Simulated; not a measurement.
Gas-phase enthalpy of formation at 298 K, by the atomisation route, of NCCN (SMILES; C2H8N2, ethane-1,2-diamine). Geometries: B3LYP-D3(BJ)/def2-TZVP minima from the program, one conformer each, not searched for the lowest. Correlated levels leave the core frozen unless marked. Open shells are spin-unrestricted. No spin-orbit coupling. Non-relativistic. CBS(X,Y): correlation extrapolated as X^-3; Hartree-Fock from the larger set. The bracket is a focal-point correction in the basis named. Thermal terms are rigid-rotor harmonic-oscillator values from B3LYP-D3(BJ) frequencies at 298.15 K and 1 atm. 1 Eh = 627.5095 kcal/mol.

```json
[
 {"species": "NCCN", "count": "1", "E, RI-MP2/CBS(aug-cc-pVTZ,aug-cc-pVQZ)+[CCSD(T)-MP2]/aug-cc-pVTZ (Eh)": "-190.31003", "E, PBE/def2-TZVPD (Eh)": "-190.34712", "measured ΔHf at 0 K (kcal/mol)": "-", "H(298) - H(0) of the element (kcal/mol)": "-"},
 {"species": "C atom", "count": "2", "E, RI-MP2/CBS(aug-cc-pVTZ,aug-cc-pVQZ)+[CCSD(T)-MP2]/aug-cc-pVTZ (Eh)": "-37.79159", "E, PBE/def2-TZVPD (Eh)": "-37.79605", "measured ΔHf at 0 K (kcal/mol)": "169.98", "H(298) - H(0) of the element (kcal/mol)": "0.25"},
 {"species": "H atom", "count": "8", "E, RI-MP2/CBS(aug-cc-pVTZ,aug-cc-pVQZ)+[CCSD(T)-MP2]/aug-cc-pVTZ (Eh)": "-0.49995", "E, PBE/def2-TZVPD (Eh)": "-0.49962", "measured ΔHf at 0 K (kcal/mol)": "51.63", "H(298) - H(0) of the element (kcal/mol)": "1.01"},
 {"species": "N atom", "count": "2", "E, RI-MP2/CBS(aug-cc-pVTZ,aug-cc-pVQZ)+[CCSD(T)-MP2]/aug-cc-pVTZ (Eh)": "-54.53190", "E, PBE/def2-TZVPD (Eh)": "-54.53224", "measured ΔHf at 0 K (kcal/mol)": "112.53", "H(298) - H(0) of the element (kcal/mol)": "1.04"}
]
```

Molecule: zero-point energy 69.12, H(298) - H(0) 4.12 kcal/mol. The route leaves out scalar relativity and anharmonic zero-point terms, the atoms' spin-orbit terms, and in the frozen-core level the core correlation. Atomic data: G2/97 table in ASE.

Measured: -4.3 kcal/mol (CRC Handbook, as tabulated in the package chemicals). This is an older compilation, not checked against later work.

Q: Work out De, D0 and ΔHf at 0 and 298 K at both levels, and their errors against the measured value.

A: 
The atoms' values sum to 978.06 (0 K) and 10.66 (thermal), in kcal/mol.
- RI-MP2/CBS(aug-cc-pVTZ,aug-cc-pVQZ)+[CCSD(T)-MP2]/aug-cc-pVTZ: De = 1043.83; D0 = 1043.83 - 69.12 = 974.71; ΔHf(0 K) = 978.06 - 974.71 = 3.35; ΔHf(298 K) = 3.35 + 4.12 - 10.66 = -3.19; error +1.1.
- PBE/def2-TZVPD: De = 1062.74; D0 = 1062.74 - 69.12 = 993.62; ΔHf(0 K) = 978.06 - 993.62 = -15.56; ΔHf(298 K) = -15.56 + 4.12 - 10.66 = -22.10; error -17.8.
